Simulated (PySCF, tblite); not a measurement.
# CH₆N₂: bond homolysis, part 2 of 3

tblite 0.8.0 and PySCF 2.14.0. Atoms count from 0. The steps go on from the part before.

## Step 13: Optimising the geometry with GFN2-xTB

This step treats CH4N radical, labelled `C[NH]` (the label fixes atoms and charge, not where charge and spin sit).

The job: settings as JSON, then the geometry in Å.

```
{"job": {"kind": "relax", "xc": "GFN2-xTB", "basis": "xTB"}, "charge": 0, "multiplicity": 2}
C     -1.022000     0.220600    -0.154300
N      0.156200    -0.552200    -0.193300
H     -1.886400    -0.438100    -0.325400
H     -1.219900     0.788800     0.782200
H     -1.002700     0.970900    -0.943700
H      0.079800    -1.335200     0.484100
```

What it wrote:

```text
step      E/eV     max force
  0    -190.28555    0.813
  1    -190.30276    0.486
  2    -190.31618    0.372
  3    -190.32639    0.449
  4    -190.33325    0.289
  5    -190.33528    0.138
  6    -190.33618    0.084
  7    -190.33661    0.058
  8    -190.33684    0.044
  9    -190.33695    0.035
 10    -190.33701    0.030
 11    -190.33705    0.018
 12    -190.33707    0.013
 13    -190.33708    0.008
```

The steps of the relaxation:

| step | energy from step 0 (eV) | largest force (eV/Å) |
| --- | --- | --- |
| 0 | 0.0000 | 0.8134 |
| 1 | -0.0172 | 0.4855 |
| 2 | -0.0306 | 0.3721 |
| 3 | -0.0408 | 0.4492 |
| 4 | -0.0477 | 0.2894 |
| 5 | -0.0497 | 0.1381 |
| 6 | -0.0506 | 0.0840 |
| 7 | -0.0511 | 0.0577 |
| 8 | -0.0513 | 0.0439 |
| 9 | -0.0514 | 0.0345 |
| 10 | -0.0515 | 0.0300 |
| 11 | -0.0515 | 0.0180 |
| 12 | -0.0515 | 0.0129 |
| 13 | -0.0515 | 0.0079 |

Close pairs (by a distance rule), those that changed most:

| bond | before (Å) | after (Å) | change (Å) |
| --- | --- | --- | --- |
| N1–H5 | 1.038 | 1.020 | -0.019 |
| C0–N1 | 1.410 | 1.394 | -0.015 |
| C0–H3 | 1.113 | 1.105 | -0.008 |
| C0–H2 | 1.100 | 1.103 | +0.003 |
| C0–H4 | 1.089 | 1.091 | +0.002 |

The end geometry stands in the next job.

## Step 14: Vibrational analysis with GFN2-xTB

The job: settings as JSON, then the geometry in Å.

```
{"job": {"kind": "ir", "xc": "GFN2-xTB", "basis": "xTB"}, "charge": 0, "multiplicity": 2}
C     -1.032654     0.211047    -0.179597
N      0.153040    -0.521932    -0.161274
H     -1.932411    -0.412794    -0.310625
H     -1.191947     0.723616     0.785933
H     -0.979375     0.965539    -0.966292
H      0.088309    -1.310645     0.481511
```

What it wrote:

```text
mode    cm-1     km/mol
  1     120.8     31.38
  2     921.9      9.19
  3     992.2     26.33
  4    1172.8      0.58
  5    1293.4     20.14
  6    1338.0     20.38
  7    1417.6     11.98
  8    1450.1     13.17
  9    2780.4     10.08
 10    2833.6     24.41
 11    2990.2     27.70
 12    3313.9     30.89
ZPE 123.365  H(298)-E 135.476  G(298)-E 60.988 kJ/mol  S 249.83 J/(mol K)
```

The strongest bands and the atoms that carry them (share of the mass-weighted mode):

| cm⁻¹ | km/mol | atoms |
| --- | --- | --- |
| 121 | 31.4 | H5 65 %, H3 13 %, N1 10 % |
| 992 | 26.3 | H5 37 %, H4 29 %, H2 18 % |
| 1293 | 20.1 | H5 51 %, C0 16 %, H4 11 %, N1 11 % |
| 1338 | 20.4 | H2 41 %, H3 37 %, H4 13 % |
| 1450 | 13.2 | H2 39 %, H4 37 %, H3 13 % |
| 2834 | 24.4 | H2 70 %, H3 26 % |
| 2990 | 27.7 | H4 93 % |
| 3314 | 30.9 | H5 93 % |

## Step 15: Optimising the geometry at PBE0-D3(BJ)/def2-SVP

This step treats CH₄N radical, labelled `C[NH]` (the label fixes atoms and charge, not where charge and spin sit).

Settings changed since step 14:

```diff
@@ -1,2 +1,2 @@
-{"job": {"kind": "ir", "xc": "GFN2-xTB", "basis": "xTB"}, "charge": 0, "multiplicity": 2}
+{"job": {"xc": "PBE0", "basis": "def2-SVP", "d3": "d3bj", "grid": 1, "kind": "geom"}, "charge": 0, "multiplicity": 2}
 C     -1.032654     0.211047    -0.179597
```

What it wrote:

```text
step   0  E = -95.00275721  max force = 0.025577
step   1  E = -95.00433930  max force = 0.001399
step   2  E = -95.00436488  max force = 0.000219
step   3  E = -95.00437125  max force = 0.000251
optimisation converged
```

It took 4.4 s on 1 thread of Intel Xeon Platinum 8375C at 2.90GHz, shared host.

Step by step:

| step | energy from step 0 (eV) | largest force component (eV/Å) |
| --- | --- | --- |
| 0 | 0.0000 | 1.3152 |
| 1 | -0.0431 | 0.0719 |
| 2 | -0.0437 | 0.0113 |
| 3 | -0.0439 | 0.0129 |

Close pairs (by a distance rule), those that changed most:

| bond | before (Å) | after (Å) | change (Å) |
| --- | --- | --- | --- |
| C0–N1 | 1.394 | 1.427 | +0.033 |
| N1–H5 | 1.020 | 1.030 | +0.011 |
| C0–H4 | 1.091 | 1.101 | +0.010 |
| C0–H2 | 1.103 | 1.110 | +0.007 |
| C0–H3 | 1.105 | 1.110 | +0.006 |

The next job starts from the end point, and lists it.

| at the end point | value |
| --- | --- |
| point group (found at 0.08 Å tolerance) | Cs |
| rotational constants (GHz, main isotopes) | 123.8, 25.677, 24.492 |
| dipole moment (D) | 1.99 |
| ⟨S²⟩ | 0.754 |

## Step 16: Harmonic vibrations (CH4N radical): PBE0-D3(BJ)/def2-SVP

The job: settings as JSON, then the geometry in Å.

```
{"job": {"xc": "PBE0", "basis": "def2-SVP", "d3": "d3bj", "grid": 2, "kind": "hessian"}, "charge": 0, "multiplicity": 2}
C     -1.027728     0.207407    -0.186773
N      0.191154    -0.535183    -0.175932
H     -1.908446    -0.435652    -0.394779
H     -1.237920     0.675263     0.797973
H     -1.003077     1.006758    -0.943880
H      0.081057    -1.261271     0.546831
```

What it wrote:

```text
coarse grid: 4632 points
cycle   1  E = -94.9773129419  dE = -6.752e-02  |g| = 1.586e-01  |ddm| = 1.584e+00
cycle   2  E = -94.9847758192  dE = -7.463e-03  |g| = 1.419e-01  |ddm| = 3.443e-01
cycle   3  E = -94.9946756143  dE = -9.900e-03  |g| = 2.498e-02  |ddm| = 1.790e-01
cycle   4  E = -94.9950522147  dE = -3.766e-04  |g| = 9.294e-03  |ddm| = 2.674e-02
cycle   5  E = -94.9950973215  dE = -4.511e-05  |g| = 4.651e-03  |ddm| = 1.321e-02
cycle   6  E = -94.9951092460  dE = -1.192e-05  |g| = 8.160e-04  |ddm| = 4.340e-03
cycle   7  E = -94.9951099068  dE = -6.608e-07  |g| = 2.314e-04  |ddm| = 1.370e-03
final grid: 43688 points
cycle   8  E = -95.0043809239  dE = -7.688e-06  |g| = 3.069e-03  |ddm| = 7.066e-03
cycle   9  E = -95.0043804796  dE =  4.443e-07  |g| = 3.244e-03  |ddm| = 5.951e-03
cycle  10  E = -95.0043858956  dE = -5.416e-06  |g| = 7.702e-05  |ddm| = 3.052e-03
cycle  11  E = -95.0043859000  dE = -4.421e-09  |g| = 3.248e-05  |ddm| = 1.066e-04
cycle  12  E = -95.0043859009  dE = -9.308e-10  |g| = 2.195e-05  |ddm| = 6.709e-05
cycle  13  E = -95.0043859012  dE = -3.048e-10  |g| = 5.235e-06  |ddm| = 2.866e-05
cycle  14  E = -95.0043859013  dE = -3.229e-11  |g| = 7.600e-07  |ddm| = 1.317e-05
converged SCF energy = -95.0043859013

mode    cm-1
  1     254.1
  2     946.5
  3    1009.2
  4    1105.2
  5    1321.6
  6    1376.1
  7    1454.5
  8    1466.1
  9    2968.8
 10    3029.4
 11    3126.6
 12    3432.7
ZPE 128.544  H(298)-E 140.077  G(298)-E 67.043 kJ/mol  S 244.96 J/(mol K)
```

Run time: 35 s. Hardware: 1 thread of Intel Xeon Platinum 8375C at 2.90GHz, shared host; peak memory 0.79 GiB.

Zero-point energy 128.54 kJ/mol (xTB gave 123.36).

## Step 17: Geometry optimisation with GFN2-xTB

This step treats NH₂ radical, labelled `[NH2]` (the label fixes atoms and charge, not where charge and spin sit).

The job: settings as JSON, then the geometry in Å.

```
{"job": {"kind": "relax", "xc": "GFN2-xTB", "basis": "xTB"}, "charge": 0, "multiplicity": 2}
N      1.322100     0.214800     0.034900
H      1.504100     0.378300     1.008400
H      2.127900    -0.236900    -0.384600
```

What it wrote:

```text
step      E/eV     max force
  0    -103.64354    0.457
  1    -103.64568    0.139
  2    -103.64593    0.044
  3    -103.64601    0.039
  4    -103.64613    0.031
  5    -103.64614    0.010
  6    -103.64614    0.001
```

The steps of the relaxation:

| step | energy from step 0 (eV) | largest force (eV/Å) |
| --- | --- | --- |
| 0 | 0.0000 | 0.4565 |
| 1 | -0.0021 | 0.1389 |
| 2 | -0.0024 | 0.0435 |
| 3 | -0.0025 | 0.0394 |
| 4 | -0.0026 | 0.0313 |
| 5 | -0.0026 | 0.0098 |
| 6 | -0.0026 | 0.0010 |

Close pairs (by a distance rule), those that changed most:

| bond | before (Å) | after (Å) | change (Å) |
| --- | --- | --- | --- |
| N0–H1 | 1.004 | 1.014 | +0.010 |
| N0–H2 | 1.015 | 1.014 | -0.000 |

The end geometry stands in the next job.

## Step 18: Harmonic vibrations with GFN2-xTB

The job: settings as JSON, then the geometry in Å.

```
{"job": {"kind": "ir", "xc": "GFN2-xTB", "basis": "xTB"}, "charge": 0, "multiplicity": 2}
N      1.324360     0.213200     0.032200
H      1.501342     0.381512     1.016507
H      2.128351    -0.238400    -0.389954
```

What it wrote:

```text
mode    cm-1     km/mol
  1    1298.2    120.78
  2    3360.7      2.13
  3    3445.0      4.81
ZPE 48.472  H(298)-E 58.417  G(298)-E 0.525 kJ/mol  S 194.17 J/(mol K)
```

Which atoms move in the most intense modes:

| cm⁻¹ | km/mol | atoms |
| --- | --- | --- |
| 1298 | 120.8 | H1 45 %, H2 45 % |
| 3361 | 2.1 | H2 49 %, H1 48 % |
| 3445 | 4.8 | H1 46 %, H2 45 % |

## Step 19: Relaxing the molecule at PBE0-D3(BJ)/def2-SVP

This step treats NH₂ radical, labelled `[NH2]` (the label fixes atoms and charge, not where charge and spin sit).

The job: settings as JSON, then the geometry in Å.

```
{"job": {"xc": "PBE0", "basis": "def2-SVP", "d3": "d3bj", "grid": 1, "kind": "geom"}, "charge": 0, "multiplicity": 2}
N      1.324360     0.213200     0.032200
H      1.501342     0.381512     1.016507
H      2.128351    -0.238400    -0.389954
```

What it wrote:

```text
step   0  E = -55.76255437  max force = 0.026321
step   1  E = -55.76437699  max force = 0.007382
step   2  E = -55.76453361  max force = 0.000340
step   3  E = -55.76453468  max force = 0.000013
optimisation converged
```

Wall time 1.2 s (1 thread of Intel Xeon Platinum 8375C at 2.90GHz, shared host).

Relaxation path:

| step | energy from step 0 (eV) | largest force component (eV/Å) |
| --- | --- | --- |
| 0 | 0.0000 | 1.3535 |
| 1 | -0.0496 | 0.3796 |
| 2 | -0.0539 | 0.0175 |
| 3 | -0.0539 | 0.0007 |

Close pairs (by a distance rule), those that changed most:

| bond | before (Å) | after (Å) | change (Å) |
| --- | --- | --- | --- |
| N0–H1 | 1.014 | 1.034 | +0.020 |
| N0–H2 | 1.014 | 1.034 | +0.020 |

The end geometry stands in the next job.

| at the end point | value |
| --- | --- |
| point group (found at 0.08 Å tolerance) | C2v |
| rotational constants (GHz, main isotopes) | 668.6, 391.7, 247.0 |
| dipole moment (D) | 1.95 |
| ⟨S²⟩ | 0.753 |

## Step 20: Harmonic vibrations (NH₂ radical): PBE0-D3(BJ)/def2-SVP

The job: settings as JSON, then the geometry in Å.

```
{"job": {"xc": "PBE0", "basis": "def2-SVP", "d3": "d3bj", "grid": 2, "kind": "hessian"}, "charge": 0, "multiplicity": 2}
N      1.284003     0.222984     0.006316
H      1.533668     0.364799     0.999642
H      2.138127    -0.233702    -0.355708
```

What it wrote:

```text
coarse grid: 2304 points
cycle   1  E = -55.7525757207  dE = -1.600e-01  |g| = 1.344e-01  |ddm| = 1.042e+00
cycle   2  E = -55.7574937953  dE = -4.918e-03  |g| = 9.803e-02  |ddm| = 2.205e-01
cycle   3  E = -55.7617285390  dE = -4.235e-03  |g| = 2.364e-02  |ddm| = 1.092e-01
cycle   4  E = -55.7620069545  dE = -2.784e-04  |g| = 3.928e-03  |ddm| = 2.339e-02
cycle   5  E = -55.7620200024  dE = -1.305e-05  |g| = 8.691e-04  |ddm| = 4.969e-03
cycle   6  E = -55.7620212864  dE = -1.284e-06  |g| = 1.423e-04  |ddm| = 2.188e-03
final grid: 21736 points
cycle   7  E = -55.7645346489  dE = -4.144e-06  |g| = 2.609e-03  |ddm| = 4.967e-03
cycle   8  E = -55.7645342099  dE =  4.390e-07  |g| = 2.809e-03  |ddm| = 4.893e-03
cycle   9  E = -55.7645378838  dE = -3.674e-06  |g| = 5.092e-05  |ddm| = 2.552e-03
cycle  10  E = -55.7645378871  dE = -3.348e-09  |g| = 2.146e-05  |ddm| = 9.600e-05
cycle  11  E = -55.7645378880  dE = -8.274e-10  |g| = 5.777e-06  |ddm| = 5.898e-05
cycle  12  E = -55.7645378880  dE = -8.117e-11  |g| = 1.563e-06  |ddm| = 2.019e-05
converged SCF energy = -55.7645378880

mode    cm-1
  1    1530.7
  2    3385.8
  3    3476.7
ZPE 50.202  H(298)-E 60.129  G(298)-E 2.024 kJ/mol  S 194.89 J/(mol K)
```

It took 3.6 s on 1 thread of Intel Xeon Platinum 8375C at 2.90GHz, shared host.

Zero-point energy 50.20 kJ/mol (xTB gave 48.47).

## Step 21: Single point (CH4N radical): M06-2X/def2-TZVP

Geometry: PBE0-D3(BJ)/def2-SVP.

The job: settings as JSON, then the geometry in Å.

```
{"job": {"kind": "sp", "xc": "M06-2X", "basis": "def2-TZVP", "grid": 3}, "charge": 0, "multiplicity": 2}
C     -1.027728     0.207407    -0.186773
N      0.191154    -0.535183    -0.175932
H     -1.908446    -0.435652    -0.394779
H     -1.237920     0.675263     0.797973
H     -1.003077     1.006758    -0.943880
H      0.081057    -1.261271     0.546831
```

What it wrote:

```text
coarse grid: 20192 points
cycle   1  E = -95.1556381198  dE = -3.006e-02  |g| = 1.512e-01  |ddm| = 1.100e+00
cycle   2  E = -95.1694206448  dE = -1.378e-02  |g| = 8.809e-02  |ddm| = 2.109e-01
cycle   3  E = -95.1730286830  dE = -3.608e-03  |g| = 3.608e-02  |ddm| = 8.638e-02
cycle   4  E = -95.1738545594  dE = -8.259e-04  |g| = 1.059e-02  |ddm| = 2.545e-02
cycle   5  E = -95.1739984967  dE = -1.439e-04  |g| = 3.621e-03  |ddm| = 1.513e-02
cycle   6  E = -95.1740106772  dE = -1.218e-05  |g| = 1.463e-03  |ddm| = 4.168e-03
cycle   7  E = -95.1740122750  dE = -1.598e-06  |g| = 3.802e-04  |ddm| = 1.601e-03
final grid: 67256 points
cycle   8  E = -95.1744352096  dE = -3.471e-06  |g| = 6.773e-04  |ddm| = 4.332e-03
cycle   9  E = -95.1744353229  dE = -1.133e-07  |g| = 5.502e-04  |ddm| = 7.257e-04
cycle  10  E = -95.1744354616  dE = -1.387e-07  |g| = 7.229e-05  |ddm| = 3.108e-04
cycle  11  E = -95.1744354665  dE = -4.944e-09  |g| = 3.449e-05  |ddm| = 1.094e-04
converged SCF energy = -95.1744354665
```

Wall time 5.4 s (1 thread of Intel Xeon Platinum 8375C at 2.90GHz, shared host).

## Step 22: Single point (NH₂ radical): M06-2X/def2-TZVP

Geometry: PBE0-D3(BJ)/def2-SVP.

The job: settings as JSON, then the geometry in Å.

```
{"job": {"kind": "sp", "xc": "M06-2X", "basis": "def2-TZVP", "grid": 3}, "charge": 0, "multiplicity": 2}
N      1.284003     0.222984     0.006316
H      1.533668     0.364799     0.999642
H      2.138127    -0.233702    -0.355708
```

What it wrote:

```text
coarse grid: 10064 points
cycle   1  E = -55.8596741731  dE = -1.925e-01  |g| = 1.289e-01  |ddm| = 7.324e-01
cycle   2  E = -55.8677975891  dE = -8.123e-03  |g| = 4.284e-02  |ddm| = 1.251e-01
cycle   3  E = -55.8686031080  dE = -8.055e-04  |g| = 1.754e-02  |ddm| = 3.232e-02
cycle   4  E = -55.8687499729  dE = -1.469e-04  |g| = 6.525e-03  |ddm| = 1.408e-02
cycle   5  E = -55.8687846945  dE = -3.472e-05  |g| = 1.467e-03  |ddm| = 6.781e-03
cycle   6  E = -55.8687877397  dE = -3.045e-06  |g| = 2.951e-04  |ddm| = 2.550e-03
final grid: 33520 points
cycle   7  E = -55.8689176701  dE = -1.289e-06  |g| = 2.950e-04  |ddm| = 1.227e-03
cycle   8  E = -55.8689177516  dE = -8.153e-08  |g| = 1.036e-04  |ddm| = 3.119e-04
cycle   9  E = -55.8689177675  dE = -1.594e-08  |g| = 5.948e-05  |ddm| = 1.716e-04
cycle  10  E = -55.8689177709  dE = -3.409e-09  |g| = 2.493e-05  |ddm| = 6.691e-05
converged SCF energy = -55.8689177709
```

Run time: 1.6 s. Hardware: 1 thread of Intel Xeon Platinum 8375C at 2.90GHz, shared host.

## Step 23: Single point (H radical): M06-2X/def2-TZVP

Geometry: atom.

The job: settings as JSON, then the geometry in Å.

```
{"job": {"kind": "sp", "xc": "M06-2X", "basis": "def2-TZVP", "grid": 3}, "charge": 0, "multiplicity": 2}
H      0.000000     0.000000     0.000000
```

What it wrote:

```text
coarse grid: 2472 points
cycle   1  E = -0.4933159011  dE = -9.784e-02  |g| = 6.321e-02  |ddm| = 3.884e-01
cycle   2  E = -0.4979412210  dE = -4.625e-03  |g| = 1.231e-02  |ddm| = 1.107e-01
cycle   3  E = -0.4981358863  dE = -1.947e-04  |g| = 2.569e-03  |ddm| = 3.175e-02
cycle   4  E = -0.4981476994  dE = -1.181e-05  |g| = 8.618e-05  |ddm| = 9.436e-03
cycle   5  E = -0.4981477027  dE = -3.280e-09  |g| = 4.679e-06  |ddm| = 6.463e-05
final grid: 9808 points
cycle   6  E = -0.4981477249  dE = -1.254e-11  |g| = 3.318e-07  |ddm| = 3.618e-06
converged SCF energy = -0.4981477249
```

Run time: 0.09 s. Hardware: 1 thread of Intel Xeon Platinum 8375C at 2.90GHz, shared host.

## Step 24: Optimising the geometry with GFN2-xTB

This step treats CH5N2 radical, labelled `CN[NH]` (the label fixes atoms and charge, not where charge and spin sit).

The job: settings as JSON, then the geometry in Å.

```
{"job": {"kind": "relax", "xc": "GFN2-xTB", "basis": "xTB"}, "charge": 0, "multiplicity": 2}
C     -1.022000     0.220600    -0.154300
N      0.156200    -0.552200    -0.193300
N      1.323300     0.213300     0.043400
H     -1.906300    -0.415800    -0.349100
H     -1.220600     0.770400     0.814100
H     -1.010500     0.973000    -0.963800
H      0.091200    -1.327600     0.481900
H      2.121900    -0.220200    -0.382700
```

What it wrote:

```text
step      E/eV     max force
  0    -283.34382    2.904
  1    -283.52149    1.085
  2    -283.57645    1.074
  3    -283.69055    0.887
  4    -283.74357    0.796
  5    -283.76796    0.533
  6    -283.79038    0.461
  7    -283.81000    0.339
  8    -283.82431    0.331
  9    -283.83088    0.234
 10    -283.83351    0.184
 11    -283.83576    0.200
 12    -283.83841    0.166
 13    -283.84167    0.141
 14    -283.84307    0.117
 15    -283.84430    0.123
 16    -283.84574    0.125
 17    -283.84740    0.114
 18    -283.84855    0.090
 19    -283.84903    0.053
 20    -283.84922    0.050
 21    -283.84943    0.046
 22    -283.84972    0.049
 23    -283.84998    0.050
 24    -283.85018    0.051
 25    -283.85040    0.059
 26    -283.85069    0.061
 27    -283.85105    0.062
 28    -283.85138    0.058
 29    -283.85166    0.047
 30    -283.85191    0.055
 31    -283.85216    0.049
 32    -283.85238    0.053
 33    -283.85258    0.051
 34    -283.85285    0.054
 35    -283.85328    0.074
 36    -283.85387    0.090
 37    -283.85449    0.066
 38    -283.85496    0.061
 39    -283.85530    0.061
 40    -283.85565    0.055
 41    -283.85603    0.058
 42    -283.85628    0.047
 43    -283.85648    0.062
 44    -283.85664    0.041
 45    -283.85673    0.024
 46    -283.85675    0.008
```

Step by step: (not every step is listed)

| step | energy from step 0 (eV) | largest force (eV/Å) |
| --- | --- | --- |
| 0 | 0.0000 | 2.9045 |
| 1 | -0.1777 | 1.0851 |
| 2 | -0.2326 | 1.0740 |
| 3 | -0.3467 | 0.8869 |
| 4 | -0.3997 | 0.7959 |
| 5 | -0.4241 | 0.5328 |
| 6 | -0.4466 | 0.4606 |
| 7 | -0.4662 | 0.3393 |
| 8 | -0.4805 | 0.3309 |
| 11 | -0.4919 | 0.1998 |
| 14 | -0.4993 | 0.1168 |
| 17 | -0.5036 | 0.1143 |
| 20 | -0.5054 | 0.0496 |
| 23 | -0.5062 | 0.0496 |
| 26 | -0.5069 | 0.0606 |
| 29 | -0.5078 | 0.0472 |
| 32 | -0.5086 | 0.0526 |
| 35 | -0.5095 | 0.0742 |
| 38 | -0.5111 | 0.0607 |
| 41 | -0.5122 | 0.0576 |
| 42 | -0.5125 | 0.0472 |
| 43 | -0.5127 | 0.0622 |
| 44 | -0.5128 | 0.0412 |
| 45 | -0.5129 | 0.0237 |
| 46 | -0.5129 | 0.0081 |

Close pairs (by a distance rule), those that changed most:

| bond | before (Å) | after (Å) | change (Å) |
| --- | --- | --- | --- |
| N1–N2 | 1.416 | 1.332 | -0.084 |
| C0–H4 | 1.131 | 1.096 | -0.035 |
| C0–N1 | 1.410 | 1.435 | +0.025 |
| C0–H5 | 1.105 | 1.088 | -0.018 |
| C0–H3 | 1.107 | 1.091 | -0.016 |
| N2–H7 | 1.004 | 1.018 | +0.015 |
| N1–H6 | 1.030 | 1.018 | -0.012 |

The end geometry stands in the next job.

## Step 25: Vibrational analysis with GFN2-xTB

The job: settings as JSON, then the geometry in Å.

```
{"job": {"kind": "ir", "xc": "GFN2-xTB", "basis": "xTB"}, "charge": 0, "multiplicity": 2}
C     -1.069101     0.246454    -0.127569
N      0.174706    -0.467206    -0.079309
N      1.277542     0.207523    -0.397802
H     -1.862550    -0.422995    -0.463310
H     -1.347179     0.661104     0.848525
H     -0.947879     1.063170    -0.835386
H      0.208503    -1.266121     0.551261
H      2.099101    -0.360541    -0.200294
```

What it wrote:

```text
mode    cm-1     km/mol
  1     135.4      1.07
  2     374.6     91.23
  3     460.0     78.97
  4     545.1      8.92
  5    1021.2      2.55
  6    1074.1      0.97
  7    1091.1      4.79
  8    1289.4     13.93
  9    1357.1     30.26
 10    1392.8      2.10
 11    1423.2      1.34
 12    1456.2     10.85
 13    1474.6      2.53
 14    2907.8     44.69
 15    2986.9     31.61
 16    3051.4      4.94
 17    3236.4     28.91
 18    3336.1     39.34
ZPE 171.147  H(298)-E 185.226  G(298)-E 102.842 kJ/mol  S 276.32 J/(mol K)
```

Which atoms move in the most intense modes:

| cm⁻¹ | km/mol | atoms |
| --- | --- | --- |
| 375 | 91.2 | N1 25 %, H6 23 %, H7 17 %, N2 14 % |
| 460 | 79.0 | H7 49 %, N2 16 %, N1 11 % |
| 1289 | 13.9 | H6 43 %, H7 33 % |
| 1357 | 30.3 | N2 32 %, H7 21 %, H6 19 %, N1 16 % |
| 2908 | 44.7 | H4 91 % |
| 2987 | 31.6 | H3 92 % |
| 3236 | 28.9 | H6 92 % |
| 3336 | 39.3 | H7 91 % |

## Step 26: Relaxing the molecule at PBE0-D3(BJ)/def2-SVP

This step treats CH5N2 radical, labelled `CN[NH]` (the label fixes atoms and charge, not where charge and spin sit).

Settings changed since step 25:

```diff
@@ -1,2 +1,2 @@
-{"job": {"kind": "ir", "xc": "GFN2-xTB", "basis": "xTB"}, "charge": 0, "multiplicity": 2}
+{"job": {"xc": "PBE0", "basis": "def2-SVP", "d3": "d3bj", "grid": 1, "kind": "geom"}, "charge": 0, "multiplicity": 2}
 C     -1.069101     0.246454    -0.127569
```

What it wrote:

```text
step   0  E = -150.25363255  max force = 0.010190
step   1  E = -150.25489893  max force = 0.001682
step   2  E = -150.25484239  max force = 0.004659
step   3  E = -150.25499673  max force = 0.001219
step   4  E = -150.25501972  max force = 0.000389
step   5  E = -150.25504711  max force = 0.000933
step   6  E = -150.25508230  max force = 0.001294
step   7  E = -150.25510223  max force = 0.000705
step   8  E = -150.25510865  max force = 0.000284
optimisation converged
```

Run time: 18 s. Hardware: 1 thread of Intel Xeon Platinum 8375C at 2.90GHz, shared host.

The steps of the relaxation: (the energy doesn't fall at every step)

| step | energy from step 0 (eV) | largest force component (eV/Å) |
| --- | --- | --- |
| 0 | 0.0000 | 0.5240 |
| 1 | -0.0345 | 0.0865 |
| 2 | -0.0329 | 0.2396 |
| 3 | -0.0371 | 0.0627 |
| 4 | -0.0377 | 0.0200 |
| 5 | -0.0385 | 0.0480 |
| 6 | -0.0394 | 0.0665 |
| 7 | -0.0400 | 0.0363 |
| 8 | -0.0402 | 0.0146 |

Distances of close pairs at the start and the end, largest changes first:

| bond | before (Å) | after (Å) | change (Å) |
| --- | --- | --- | --- |
| C0–H5 | 1.088 | 1.099 | +0.012 |
| C0–H4 | 1.096 | 1.107 | +0.011 |
| C0–H3 | 1.091 | 1.100 | +0.009 |
| N2–H7 | 1.018 | 1.026 | +0.008 |
| N1–N2 | 1.332 | 1.330 | -0.002 |
| C0–N1 | 1.435 | 1.436 | +0.001 |
| N1–H6 | 1.018 | 1.019 | +0.001 |

The final coordinates are the input of the step that follows.

| at the end point | value |
| --- | --- |
| point group (found at 0.08 Å tolerance) | C1 |
| rotational constants (GHz, main isotopes) | 48.903, 10.252, 9.005 |
| dipole moment (D) | 2.62 |
| ⟨S²⟩ | 0.754 |

(Part 2 of 3 ends here.)
